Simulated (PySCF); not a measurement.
An unknown gives this computed stick spectrum. Level of theory: TDDFT CAM-B3LYP/def2-SVPD, vertical, gas phase, core orbitals frozen in the response (PySCF 2.14.0, density-fitted response routines). Geometries: PBE0-D3(BJ)/def2-SVP, one conformer each.

```
state  ν̃ (cm⁻¹)       f  main configurations (H = HOMO, L = LUMO)
   S1      45370  0.0021       H→L (35%), H→L+1 (34%), H→L+4 (13%)
   S2      51590   0.051       H→L (41%), H→L+2 (27%), H→L+1 (18%)
   S3      52550   0.012       H→L+2 (65%), H→L (14%), H→L+1 (13%)
   S4      53750   0.025     H→L+3 (67%), H→L+1 (17%), H→L+4 (12%)
   S5      58840  0.0041     H→L+4 (44%), H→L+3 (26%), H→L+1 (12%)
   S6      60540   0.017     H→L+5 (45%), H→L+10 (18%), H→L+7 (9%)
```

Orbital energies (eV): HOMO-3 -10.75, HOMO-2 -10.21, HOMO-1 -9.46, HOMO -7.67, LUMO 1.30, LUMO+1 1.53, LUMO+2 1.74.

Task: Which candidate is it? All have the formula C5H10S.
A. `CCCC(C)=S`
B. `CCSC1CC1`
C. `C[C@@H]1CCCS1`
D. `C(C1CSC1)C`

Result: B. Its S1, at 5.63 eV, is the highest among the candidates; the nearest of the others has S1 at 5.17 eV. S1 is HOMO→LUMO (35%), HOMO→LUMO+1 (34%), HOMO→LUMO+4 (13%). Löwdin shares by element: HOMO sulfur 67%, carbon 22% or more; LUMO carbon 29% or more, sulfur 28% (atoms not listed hold the other 43%). At the same level the other candidates give, for their lowest levels:
- `CCC1CSC1`: 4.65 eV (f 0.000); 5.94 eV (f 0.026); 6.28 eV (f 0.008); 6.57 eV (f 0.046); 7.12 eV (f 0.035); HOMO -7.62, LUMO 0.94 eV
- `CCCC(C)=S`: 2.55 eV (f 0.000); 5.71 eV (f 0.287); 6.11 eV (f 0.082); 6.32 eV (f 0.004); 6.60 eV (f 0.006); HOMO -7.62, LUMO -0.82 eV
- `C[C@@H]1CCCS1`: 5.17 eV (f 0.000); 6.01 eV (f 0.030); 6.33 eV (f 0.005); 6.53 eV (f 0.027); 7.08 eV (f 0.012); T1 4.74 eV; HOMO -7.50, LUMO 1.30 eV

Shape of the structure used: `[CH3:1][CH2:2][S:3][CH:4]1[CH2:5][CH2:6]1`: C1–C2–S3–C4 68°, C2–S3–C4–C5 71°.
Triplets come from the Tamm–Dancoff approximation.

Time and hardware: 4 timed runs behind this (TDDFT CAM-B3LYP/def2-SVPD; inputs of 16 atoms) needed 35 to 94 s of wall time each, on one thread of Intel Xeon 6975P-C or Intel Xeon Platinum 8559C (where recorded). Some hosts were shared, so the times are rough.
